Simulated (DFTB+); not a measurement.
**One shape, several levels: triplet C2H8N2**

Wanted: a comparison of 3 runs (DFTB2, DFTB2-D4, DFTB3-D3(BJ)) of triplet C2H8N2. 

Program for the calculation: DFTB+ 25.1.

7 further runs of the same task are left out: 7 set aside as unsound or not needed.

### 1 The molecule

The species is C2H8N2 (12 atoms), meant as a triplet with charge 0. As SMILES of the parent species, `CNNC`. The shape is that of a PBE0-D4/def2-TZVP optimisation. This is one conformer, not always the lowest. That shape belongs to the parent species and isn't relaxed for this state.

Bond lengths: C1–N2 1.449 Å, N2–N3 1.406 Å, N3–C4 1.449 Å, C1–H5 1.100 Å, C1–H6 1.092 Å, C1–H7 1.094 Å, N2–H8 1.011 Å, N3–H9 1.011 Å, C4–H10 1.100 Å, C4–H11 1.094 Å, C4–H12 1.092 Å. Some angles: C1–N2–N3 117.1°, N2–N3–C4 117.1°, C1–N2–H8 111.1°, N3–N2–H8 107.8°, N2–C1–H5 115.4°, N2–C1–H6 108.1°, N2–C1–H7 109.5°, N2–N3–H9 107.8°, C4–N3–H9 111.1°, N3–C4–H10 115.4°.

### 2 Energy and forces at DFTB2 (run 1)

mol.xyz reads:

```xyz
12

C     -1.080800     0.964670    -0.249390
N     -0.854860    -0.036820     0.772500
N      0.460130    -0.508810     0.926440
C      1.204520    -0.793650    -0.283120
H     -0.832040     0.656880    -1.275390
H     -2.137250     1.240970    -0.226540
H     -0.500310     1.861790    -0.015120
H     -1.456830    -0.837870     0.635930
H      0.957460     0.147610     1.513360
H      1.351280     0.060870    -0.959530
H      0.699840    -1.586040    -0.843560
H      2.188870    -1.169600     0.004410
```

dftb_in.hsd reads:

```
Geometry = xyzFormat {
  <<< "mol.xyz"
}

Hamiltonian = DFTB {
  SCC = Yes
  SlaterKosterFiles = Type2FileNames {
    Prefix = "slakos/"
    Separator = ""
    Suffix = ".spl"
    LowerCaseTypeName = Yes
  }
  MaxAngularMomentum = {
    C = "p"
    N = "p"
    H = "s"
  }
  SCCTolerance = 1e-08
  MaxSCCIterations = 300
  Filling = Fermi {
    Temperature [K] = 300
  }
  SpinPolarisation = Colinear {
    UnpairedElectrons = 2
  }
  SpinConstants = {
    ShellResolvedSpin = No
    C = -0.023
    N = -0.026
    H = -0.072
  }
}

Analysis = {
  PrintForces = Yes
}

Options = {
  WriteResultsTag = Yes
}

ParserOptions = {
  ParserVersion = 14
}
```

Started as:

```bash
dftb+ > dftb.out
```

What it wrote:

```text
|  DFTB+ development version (commit: a23bfb2)

Reading input file 'dftb_in.hsd'
Parser version: 14

--------------------------------------------------------------------------------
Reading SK-files:
./slakos/cc.spl
./slakos/cn.spl
./slakos/ch.spl
./slakos/nn.spl
./slakos/nh.spl
./slakos/hh.spl
Done.

Processed input in HSD format written to 'dftb_pin.hsd'

Starting initialization...
--------------------------------------------------------------------------------
OpenMP threads:              1
Chosen random seed:          378333484
Current stacksize:           unlimited
Mode:                        Static calculation
Self consistent charges:     Yes
SCC-tolerance:                 0.100000E-07
Max. scc iterations:                    300
Shell resolved Hubbard:      No
Spin polarisation:           Yes
Nr. of up electrons:            14.000000
Nr. of down electrons:          12.000000
Periodic boundaries:         No
Electronic solver:           Relatively robust
Mixer:                       Broyden mixer
Mixing parameter:                  0.200000
Nr. of chrg. vec. in memory:            300
Max. SCC-cycles:                        300
Electronic temperature:              0.950045E-03 H      0.258520E-01 eV
Initial charges:             Set automatically (system chrg:   0.000E+00)
Included shells:             C:  s, p
                             N:  s, p
                             H:  s
Spin coupling constants:     C   1(s)-1(s):  -0.230000E-01
                             C   1(s)-2(p):  -0.230000E-01
                             C   2(p)-1(s):  -0.230000E-01
                             C   2(p)-2(p):  -0.230000E-01
                             N   1(s)-1(s):  -0.260000E-01
                             N   1(s)-2(p):  -0.260000E-01
                             N   2(p)-1(s):  -0.260000E-01
                             N   2(p)-2(p):  -0.260000E-01
                             H   1(s)-1(s):  -0.720000E-01
Extra options:
                             Mulliken analysis
                             Force calculation
Force type                   original

--------------------------------------------------------------------------------

***  Geometry step: 0

 iSCC Total electronic   Diff electronic      SCC error
    1   -0.11033202E+02    0.00000000E+00    0.52639734E+00
    2   -0.11035931E+02   -0.11033202E+02    0.56057647E-01
    3   -0.11036824E+02   -0.27291215E-02    0.39391861E-01
    4   -0.11037124E+02   -0.89332530E-03    0.29959424E-01
    5   -0.11037089E+02   -0.29947255E-03    0.34952553E-01
    6   -0.11037286E+02    0.34409800E-04    0.53317660E-02
    7   -0.11037291E+02   -0.19670623E-03    0.14360567E-02
    8   -0.11037292E+02   -0.45626390E-05    0.40333003E-03
    9   -0.11037292E+02   -0.13060144E-05    0.15790361E-03
   10   -0.11037292E+02   -0.45888768E-07    0.56628621E-04
   11   -0.11037292E+02    0.22839684E-07    0.41547410E-04
   12   -0.11037292E+02   -0.83852925E-09    0.26585588E-04
   13   -0.11037292E+02    0.32600171E-07    0.10251399E-04
   14   -0.11037292E+02    0.47844750E-08    0.26034203E-05
   15   -0.11037292E+02    0.13144827E-08    0.57149554E-07
   16   -0.11037292E+02    0.74908080E-09    0.30525856E-07
   17   -0.11037292E+02    0.12525092E-10    0.58339874E-08

Total Energy:                      -10.6373849198 H         -289.4580 eV
Extrapolated to 0K:                -10.6380264863 H         -289.4754 eV
Total Mermin free energy:          -10.6386680528 H         -289.4929 eV
Force related energy:              -10.6386680528 H         -289.4929 eV

--------------------------------------------------------------------------------
--------------------------------------------------------------------------------
SCC                                    +       0.01 ( 85.4%)       0.02 ( 96.0%)
--------------------------------------------------------------------------------
Missing                                +       0.00 ( 14.6%)       0.00 (  4.0%)
Total                                  =       0.01 (100.0%)       0.03 (100.0%)
--------------------------------------------------------------------------------
```

detailed.out:

```text
Fermi distribution function

Calculation with static geometry

********************************************************************************
 iSCC Total electronic   Diff electronic      SCC error
   17   -0.11037292E+02    0.12525092E-10    0.58339874E-08
********************************************************************************

 Total charge:     0.00000000

 Atomic gross charges (e)
 Atom           Charge
    1      -0.11560155
    2      -0.10614249
    3      -0.10613263
    4      -0.11560646
    5       0.06567495
    6      -0.01359197
    7       0.02329054
    8       0.14637175
    9       0.14637056
   10       0.06567746
   11       0.02329128
   12      -0.01360144

Nr. of electrons (up):     14.00000000
Atom populations (up)
 Atom       Population
    1       2.11186938
    2       2.87174948
    3       2.87175209
    4       2.11187510
    5       0.49618226
    6       0.55865456
    7       0.51704157
    8       0.44449260
    9       0.44449397
   10       0.49618221
   11       0.51704169
   12       0.55866510

[... 110 lines left out ...]
Band energy:                        -5.3900100112 H         -146.6696 eV
[... 7 lines left out ...]
Band energy:                        -5.2238990812 H         -142.1495 eV
[... 5 lines left out ...]
Energy H0:                         -11.0305412073 H         -300.1563 eV
Energy SCC:                          0.0054245760 H            0.1476 eV
Energy SPIN:                        -0.0121752030 H           -0.3313 eV
Total Electronic energy:           -11.0372918343 H         -300.3400 eV
Repulsive energy:                    0.3999069144 H           10.8820 eV
Total energy:                      -10.6373849198 H         -289.4580 eV
Extrapolated to 0:                 -10.6380264863 H         -289.4754 eV
Total Mermin free energy:          -10.6386680528 H         -289.4929 eV
Force related energy:              -10.6386680528 H         -289.4929 eV

Non-constrained calculation

SCC converged

Total Forces
    1      0.096337714969     -0.121129249573      0.073224971439
    2     -0.304982306379      0.253620963288     -0.088306864507
    3      0.344699480240     -0.198724453861     -0.082636143624
[... 8 lines of this table left out ...]
   12      0.115621200393     -0.051090579297      0.003734737661

Maximal derivative component:        0.344699E+00 au

Dipole moment:   -0.01411814   -0.01944706    0.06060740 au
Dipole moment:   -0.03588474   -0.04942949    0.15404865 Debye
```

It took 0.06 s on 1 thread of AMD EPYC 9R45 (Zen 5), shared host.

### 3 Energy and gradient at DFTB2-D4 (run 2)

dftb_in.hsd: that of step 2 with these lines changed.

```diff
@@ -1,3 +1,17 @@
-Geometry = xyzFormat {
-  <<< "mol.xyz"
+# DFTB2 energy and gradient
+Geometry = GenFormat {
+  12 C
+  C N H
+     1  1     -1.080800      0.964670     -0.249390
+     2  2     -0.854860     -0.036820      0.772500
+     3  2      0.460130     -0.508810      0.926440
+     4  1      1.204520     -0.793650     -0.283120
+     5  3     -0.832040      0.656880     -1.275390
+     6  3     -2.137250      1.240970     -0.226540
+     7  3     -0.500310      1.861790     -0.015120
+     8  3     -1.456830     -0.837870      0.635930
+     9  3      0.957460      0.147610      1.513360
+    10  3      1.351280      0.060870     -0.959530
+    11  3      0.699840     -1.586040     -0.843560
+    12  3      2.188870     -1.169600      0.004410
 }
@@ -31,2 +45,9 @@
   }
+  Dispersion = DftD4 {
+    s6 = 1.0
+    s8 = 1.2916225
+    s9 = 0.0
+    a1 = 0.5965326
+    a2 = 4.8778602
+  }
 }
```

Started as:

```bash
dftb+ > run.log
```

What it wrote:

```text
|  DFTB+ development version (commit: a23bfb2)

Reading input file 'dftb_in.hsd'
Parser version: 14

--------------------------------------------------------------------------------
Reading SK-files:
./slakos/cc.spl
./slakos/cn.spl
./slakos/ch.spl
./slakos/nn.spl
./slakos/nh.spl
./slakos/hh.spl
Done.

Processed input in HSD format written to 'dftb_pin.hsd'

Starting initialization...
--------------------------------------------------------------------------------
OpenMP threads:              1
Chosen random seed:          378333822
Current stacksize:           unlimited
Mode:                        Static calculation
Self consistent charges:     Yes
SCC-tolerance:                 0.100000E-07
Max. scc iterations:                    300
Shell resolved Hubbard:      No
Spin polarisation:           Yes
Nr. of up electrons:            14.000000
Nr. of down electrons:          12.000000
Periodic boundaries:         No
Electronic solver:           Relatively robust
Mixer:                       Broyden mixer
Mixing parameter:                  0.200000
Nr. of chrg. vec. in memory:            300
Max. SCC-cycles:                        300
Electronic temperature:              0.950045E-03 H      0.258520E-01 eV
Initial charges:             Set automatically (system chrg:   0.000E+00)
Included shells:             C:  s, p
                             N:  s, p
                             H:  s
Using DFT-D4 dispersion corrections
Spin coupling constants:     C   1(s)-1(s):  -0.230000E-01
                             C   1(s)-2(p):  -0.230000E-01
                             C   2(p)-1(s):  -0.230000E-01
                             C   2(p)-2(p):  -0.230000E-01
                             N   1(s)-1(s):  -0.260000E-01
                             N   1(s)-2(p):  -0.260000E-01
                             N   2(p)-1(s):  -0.260000E-01
                             N   2(p)-2(p):  -0.260000E-01
                             H   1(s)-1(s):  -0.720000E-01
Extra options:
                             Mulliken analysis
                             Force calculation
Force type                   original

--------------------------------------------------------------------------------

***  Geometry step: 0

 iSCC Total electronic   Diff electronic      SCC error
    1   -0.11033202E+02    0.00000000E+00    0.52639734E+00
    2   -0.11035931E+02   -0.11033202E+02    0.56057647E-01
    3   -0.11036824E+02   -0.27291215E-02    0.39391861E-01
    4   -0.11037124E+02   -0.89332530E-03    0.29959424E-01
    5   -0.11037089E+02   -0.29947255E-03    0.34952553E-01
    6   -0.11037286E+02    0.34409800E-04    0.53317660E-02
    7   -0.11037291E+02   -0.19670623E-03    0.14360567E-02
    8   -0.11037292E+02   -0.45626390E-05    0.40333003E-03
    9   -0.11037292E+02   -0.13060144E-05    0.15790361E-03
   10   -0.11037292E+02   -0.45888768E-07    0.56628621E-04
   11   -0.11037292E+02    0.22839684E-07    0.41547410E-04
   12   -0.11037292E+02   -0.83852925E-09    0.26585588E-04
   13   -0.11037292E+02    0.32600171E-07    0.10251399E-04
   14   -0.11037292E+02    0.47844750E-08    0.26034203E-05
   15   -0.11037292E+02    0.13144827E-08    0.57149554E-07
   16   -0.11037292E+02    0.74908080E-09    0.30525856E-07
   17   -0.11037292E+02    0.12525092E-10    0.58339874E-08

Total Energy:                      -10.6404670593 H         -289.5418 eV
Extrapolated to 0K:                -10.6411086258 H         -289.5593 eV
Total Mermin free energy:          -10.6417501922 H         -289.5768 eV
Force related energy:              -10.6417501922 H         -289.5768 eV

--------------------------------------------------------------------------------
--------------------------------------------------------------------------------
SCC                                    +       0.01 ( 84.4%)       0.03 ( 96.2%)
--------------------------------------------------------------------------------
Missing                                +       0.00 ( 15.6%)       0.00 (  3.8%)
Total                                  =       0.01 (100.0%)       0.03 (100.0%)
--------------------------------------------------------------------------------
```

detailed.out:

```text
Fermi distribution function

Calculation with static geometry

********************************************************************************
 iSCC Total electronic   Diff electronic      SCC error
   17   -0.11037292E+02    0.12525092E-10    0.58339874E-08
********************************************************************************

 Total charge:     0.00000000

 Atomic gross charges (e)
 Atom           Charge
    1      -0.11560155
    2      -0.10614249
    3      -0.10613263
    4      -0.11560646
    5       0.06567495
    6      -0.01359197
    7       0.02329054
    8       0.14637175
    9       0.14637056
   10       0.06567746
   11       0.02329128
   12      -0.01360144

Nr. of electrons (up):     14.00000000
Atom populations (up)
 Atom       Population
    1       2.11186938
    2       2.87174948
    3       2.87175209
    4       2.11187510
    5       0.49618226
    6       0.55865456
    7       0.51704157
    8       0.44449260
    9       0.44449397
   10       0.49618221
   11       0.51704169
   12       0.55866510

[... 110 lines left out ...]
Band energy:                        -5.3900100112 H         -146.6696 eV
[... 7 lines left out ...]
Band energy:                        -5.2238990812 H         -142.1495 eV
[... 5 lines left out ...]
Energy H0:                         -11.0305412073 H         -300.1563 eV
Energy SCC:                          0.0054245760 H            0.1476 eV
Energy SPIN:                        -0.0121752030 H           -0.3313 eV
Total Electronic energy:           -11.0372918343 H         -300.3400 eV
Repulsive energy:                    0.3999069144 H           10.8820 eV
Dispersion energy:                  -0.0030821395 H           -0.0839 eV
Total energy:                      -10.6404670593 H         -289.5418 eV
Extrapolated to 0:                 -10.6411086258 H         -289.5593 eV
Total Mermin free energy:          -10.6417501922 H         -289.5768 eV
Force related energy:              -10.6417501922 H         -289.5768 eV

Non-constrained calculation

SCC converged

Total Forces
    1      0.096388385428     -0.121194939979      0.073271318501
    2     -0.304937495831      0.253624705867     -0.088330518415
    3      0.344668832120     -0.198708619905     -0.082673446321
[... 8 lines of this table left out ...]
   12      0.115599297313     -0.051075680515      0.003733372108

Maximal derivative component:        0.344669E+00 au

Dipole moment:   -0.01411814   -0.01944706    0.06060740 au
Dipole moment:   -0.03588474   -0.04942949    0.15404865 Debye
```

Wall time 0.06 s (1 thread of AMD EPYC 9R45 (Zen 5), shared host).

[end of part 1 of 2]
